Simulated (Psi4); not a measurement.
# C4H10S (isobutyl mercaptan): PBE/6-31G(d) (spherical functions)

Aim: the vertical ionisation energy of C4H10S (isobutyl mercaptan) at PBE/6-31G* (spherical functions), from 2 runs. 

The calculation is run with Psi4 1.11.

## 1. The structure to begin with

C4H10S: 15 atoms, total charge 0, spin state singlet. As SMILES, `CC(C)CS`. Geometry: relaxed at PBE0-D4/def2-TZVP. This is one conformer, not always the lowest.

Bond lengths: C1–C2 1.522 Å, C2–C3 1.522 Å, C2–C4 1.524 Å, C4–S5 1.818 Å, C1–H6 1.092 Å, C1–H7 1.095 Å, C1–H8 1.092 Å, C2–H9 1.097 Å, C3–H10 1.093 Å, C3–H11 1.095 Å, C3–H12 1.092 Å, C4–H13 1.091 Å, C4–H14 1.094 Å, S5–H15 1.341 Å. Some angles: C1–C2–C3 110.9°, C1–C2–C4 112.1°, C3–C2–C4 109.4°, C2–C4–S5 110.7°, C1–C2–H9 108.5°, C3–C2–H9 108.3°, C4–C2–H9 107.6°, C2–C1–H6 112.0°, C2–C1–H7 110.5°, C2–C1–H8 110.7°.

## 2. A single-point energy at PBE/6-31G(d) (spherical functions)

input.inp reads:

```
memory 1600 MB

molecule system {
  0 1
  C     -1.99555079    -1.27462027     1.65917954
  C      0.43898338    -0.04289678     0.75154408
  C      2.38842485    -2.03202250     0.03004665
  C     -0.00415740     1.71681618    -1.48381295
  S     -2.03788065     4.33635454    -0.58373640
  H     -3.39961730     0.12207631     2.23724676
  H     -2.83326638    -2.42092814     0.15457960
  H     -1.63045570    -2.51446958     3.26903722
  H      1.21509390     1.09660807     2.29998567
  H      4.17157042    -1.17106328    -0.55671332
  H      1.70169838    -3.20006222    -1.53275686
  H      2.78167686    -3.28661168     1.62176296
  H      1.79731852     2.47780889    -2.13935895
  H     -0.87928957     0.66990791    -3.03584502
  H     -1.85382133     5.61739988    -2.76353548
  units au
  symmetry c1
}

set {
  puream               true
  e_convergence        1e-09
  d_convergence        1e-08
  scf_type             pk
  dft_radial_points    99
  dft_spherical_points 590
}

e, wfn = energy('pbe/6-31G*', return_wfn=True)
oeprop(wfn, 'DIPOLE', 'MAYER_INDICES', 'MULLIKEN_CHARGES')
print_variables()
```

Started as:

```console
$ psi4 input.inp input.out -n 1
```

input.out:

```text
[...]
  Running in c1 symmetry.
[...]
  Nuclear repulsion =  235.629546130053114
[...]
  Multiplicity = 1
[...]
  Nalpha       = 25
  Nbeta        = 25
[...]
    Number of basis functions: 94
[...]
   @RKS iter   1:  -555.65547768042245    3.23431e-02   1.05553e-02 DIIS/ADIIS
[...]
   @RKS iter  12:  -556.20382448753674   -7.38964e-12   5.98689e-09 DIIS
[...]
    Orbital Energies [Eh]
    ---------------------
    Doubly Occupied:
       1A    -88.030737     2A     -9.914737     3A     -9.900514
       4A     -9.878331     5A     -9.872495     6A     -7.659748
       7A     -5.683431     8A     -5.679238     9A     -5.670671
      10A     -0.750623    11A     -0.681503    12A     -0.617945
      13A     -0.581254    14A     -0.503643    15A     -0.421288
      16A     -0.409450    17A     -0.387182    18A     -0.360331
      19A     -0.340780    20A     -0.331049    21A     -0.305551
      22A     -0.292277    23A     -0.287500    24A     -0.276162
      25A     -0.193246
[...]
  @RKS Final Energy:  -556.20382448753674
   => Energetics <=
    Nuclear Repulsion Energy =            235.6295461300531144
    One-Electron Energy =               -1229.4984687485018640
    Two-Electron Energy =                 488.4383626458752587
    DFT Exchange-Correlation Energy =     -50.7732645149632660
    Empirical Dispersion Energy =           0.0000000000000000
    VV10 Nonlocal Energy =                  0.0000000000000000
    Total Energy =                       -556.2038244875367354
[...]
 Multipole Moments:
 ------------------------------------------------------------------------------------
     Multipole            Electronic (a.u.)      Nuclear  (a.u.)        Total (a.u.)
 ------------------------------------------------------------------------------------
 L = 1.  Multiply by 2.5417464519 to convert [e a0] to [Debye]
 Dipole X            :         -3.0754162            3.4939736            0.4185574
 Dipole Y            :          7.2987175           -7.6655272           -0.3668097
 Dipole Z            :         -0.5820935            0.1922502           -0.3898433
 Magnitude           :                                                    0.6794979
[...]
  Mulliken Charges: (a.u.)
   Center  Symbol    Alpha    Beta     Spin     Total
       1     C     3.24393  3.24393  0.00000 -0.48785
       2     C     3.05400  3.05400  0.00000 -0.10800
       3     C     3.24230  3.24230  0.00000 -0.48460
       4     C     3.21807  3.21807  0.00000 -0.43614
       5     S     8.04887  8.04887  0.00000 -0.09774
       6     H     0.40736  0.40736  0.00000  0.18528
       7     H     0.42209  0.42209  0.00000  0.15581
       8     H     0.42050  0.42050  0.00000  0.15901
       9     H     0.41926  0.41926  0.00000  0.16148
      10     H     0.42060  0.42060  0.00000  0.15880
      11     H     0.42129  0.42129  0.00000  0.15742
[...]
```

Wall time 65 s (1 thread of Intel Xeon at 2.70GHz, shared host); peak memory 0.89 GiB.

## 3. The doublet cation, same level

job.inp reads:

```
memory 1.6 GB

molecule system {
  1 2
  C     -1.056000    -0.674500     0.878000
  C      0.232300    -0.022700     0.397700
  C      1.263900    -1.075300     0.015900
  C     -0.002200     0.908500    -0.785200
  S     -1.078400     2.294700    -0.308900
  H     -1.799000     0.064600     1.183900
  H     -1.499300    -1.281100     0.081800
  H     -0.862800    -1.330600     1.729900
  H      0.643000     0.580300     1.217100
  H      2.207500    -0.619700    -0.294600
  H      0.900500    -1.693400    -0.811100
  H      1.472000    -1.739200     0.858200
  H      0.951100     1.311200    -1.132100
  H     -0.465300     0.354500    -1.606500
  H     -0.981000     2.972600    -1.462400
  symmetry c1
}

set basis 6-31G*
set reference uks
set puream true
set e_convergence 1e-09
set d_convergence 1e-08
set scf_type pk
set dft_radial_points 99
set dft_spherical_points 590
set maxiter 200

energy("pbe")
```

Started as:

```console
$ psi4 job.inp job.out -n 1
```

job.out:

```text
[...]
  Running in c1 symmetry.
[...]
  Nuclear repulsion =  235.629546044364105
[...]
  Multiplicity = 2
[...]
  Nalpha       = 25
  Nbeta        = 24
[...]
    Number of basis functions: 94
[...]
   @UKS iter   1:  -555.35543775043254    3.32383e-01   1.03514e-02 DIIS/ADIIS
[...]
   @UKS iter  16:  -555.88028185191217   -4.54747e-13   4.74833e-09 DIIS
[...]
   @S^2 Observed:                7.522179098E-01
[...]
    Orbital Energies [Eh]
    ---------------------
    Alpha Occupied:
       1A    -88.351697     2A    -10.144901     3A    -10.089141
       4A    -10.046584     5A    -10.037805     6A     -7.977578
       7A     -6.000775     8A     -5.996878     9A     -5.992418
      10A     -0.993432    11A     -0.908472    12A     -0.810117
      13A     -0.784143    14A     -0.694607    15A     -0.650047
      16A     -0.632442    17A     -0.585817    18A     -0.558066
      19A     -0.553425    20A     -0.515245    21A     -0.497869
      22A     -0.494726    23A     -0.477922    24A     -0.466029
      25A     -0.459548
    Alpha Virtual:
[...]
  @UKS Final Energy:  -555.88028185191217
   => Energetics <=
    Nuclear Repulsion Energy =            235.6295460443641048
    One-Electron Energy =               -1218.2948290480358082
    Two-Electron Energy =                 477.2404853209877729
    DFT Exchange-Correlation Energy =     -50.4554841692282636
    Empirical Dispersion Energy =           0.0000000000000000
    VV10 Nonlocal Energy =                  0.0000000000000000
    Total Energy =                       -555.8802818519121729
[...]
 Multipole Moments:
 ------------------------------------------------------------------------------------
     Multipole            Electronic (a.u.)      Nuclear  (a.u.)        Total (a.u.)
 ------------------------------------------------------------------------------------
 L = 1.  Multiply by 2.5417464519 to convert [e a0] to [Debye]
 Dipole X            :         -3.6527356            3.4939736           -0.1587620
 Dipole Y            :          8.7066060           -7.6655272            1.0410788
 Dipole Z            :         -1.0567547            0.1922502           -0.8645045
 Magnitude           :                                                    1.3625045
[...]
```

It took 1.8 min on 1 thread of Intel Xeon at 2.70GHz, shared host; peak memory 0.9 GiB.

## 4. What came out

Level: PBE/6-31G* (spherical functions).

| quantity | value |
| --- | --- |
| singlet C4H10S: total energy | -556.20382 Eh |
| singlet C4H10S: dipole moment | 1.73 D |
| singlet C4H10S: HOMO energy | -5.26 eV |
| singlet C4H10S: LUMO energy | 0.11 eV |
| singlet C4H10S: HOMO–LUMO gap | 5.37 eV |
| doublet cation: total energy | -555.88028 Eh |
| doublet cation: HOMO energy (highest over α and β) | -12.49 eV |
| doublet cation: LUMO energy (lowest over α and β) | -12.10 eV |
| doublet cation: ⟨S²⟩ | 0.752 |
| vertical ionisation energy (to the doublet cation) | 8.804 eV |

In words: Removing an electron at fixed nuclei costs 8.80 eV (849 kJ/mol). The negative HOMO energy of the first species, 5.26 eV, lies 3.55 eV below that difference. Mulliken charges (singlet C4H10S) run from -0.49 on C1 to +0.19 on H13.
